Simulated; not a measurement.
Saddle point of CH₆N₂O, singlet (CH₃NO ([NH2][CH][O]) + NH₃ → CH₃NO ([NH][CH][OH]) + NH₃; bonds formed: H1–N7, O5–H6; bonds broken: H1–N2, H6–N7), PBE0-D4/def2-TZVP structure:

```json
{"atom": "H1", "x (Å)": "-0.5923", "y (Å)": "0.7415", "z (Å)": "0.1080"}
{"atom": "N2", "x (Å)": "0.5033", "y (Å)": "0.3283", "z (Å)": "1.0902"}
{"atom": "C3", "x (Å)": "1.0594", "y (Å)": "-0.7242", "z (Å)": "0.5491"}
{"atom": "H4", "x (Å)": "1.8943", "y (Å)": "-1.2216", "z (Å)": "1.0725"}
{"atom": "O5", "x (Å)": "0.7070", "y (Å)": "-1.2313", "z (Å)": "-0.5563"}
{"atom": "H6", "x (Å)": "-0.3821", "y (Å)": "-0.3858", "z (Å)": "-0.9961"}
{"atom": "N7", "x (Å)": "-1.0835", "y (Å)": "0.4883", "z (Å)": "-0.8728"}
{"atom": "H8", "x (Å)": "0.9216", "y (Å)": "0.5824", "z (Å)": "1.9732"}
{"atom": "H9", "x (Å)": "-0.9723", "y (Å)": "1.2019", "z (Å)": "-1.5816"}
{"atom": "H10", "x (Å)": "-2.0554", "y (Å)": "0.2206", "z (Å)": "-0.7861"}
```

Energies are electronic, without zero-point energy. Barriers and step energies count from the start structure reached by relaxing down the imaginary mode; all methods use the PBE0-D4 structures, on which another method's saddle can fall below an end. Basis: def2-TZVPP, with def2-QZVPP for the basis limit; cores frozen in the correlated methods. B3LYP uses VWN-RPA correlation. Extrapolation: Hartree–Fock as exp(−7.88 √X), correlation as X^−2.97.

```
      method  barrier (kJ/mol)  step energy (kJ/mol)
       SPW92              37.4                  30.1
      PBE-D4              67.0                  37.6
     BLYP-D4              78.1                  39.9
   r2SCAN-D4              73.9                  38.6
      B97M-V              95.2                  41.5
     PBE0-D4              78.5                  38.2
    B3LYP-D4              86.3                  40.3
  r2SCAN0-D4              82.4                  38.7
    BHLYP-D4                 ?                  41.6
CAM-B3LYP-D4              87.2                  39.6
     wB97X-V              90.9                  39.6
     wB97M-V                 ?                  37.2
      B2PLYP              89.1                  40.0
    PBE-QIDH              85.0                  38.2
  RPA on PBE              90.2                  33.7
          HF                 ?                  48.3
         MP2              84.4                  36.4
        CCSD              99.1                  35.6
     CCSD(T)              90.0                  33.8
```

Q: Fill in the withheld barriers. (An estimate is asked for; the value comes from the calculation.)

A: The calculation gives: wB97M-V 91.0; HF 138.5; BHLYP-D4 100.8 kJ/mol. Each is the energy of the saddle less that of the start structure, by the same method.

For comparison, the barrier by CCSD(T) at an estimated basis limit (MP2 extrapolated from triple and quadruple zeta, plus CCSD(T) − MP2 in triple zeta) is 89.3 kJ/mol.

The T1 diagnostic stays at or below 0.015.

Labels in which every atom is bracketed show which atoms are joined, not bond orders.

For scale, one of the runs: CCSD(T)/def2-TZVPP, 208 basis functions (an equivalent command: `dft run in.yaml --threads 4`). Time: 44 s of wall clock on 4 CPU threads; the host was shared. Peak host memory: 3 GiB.
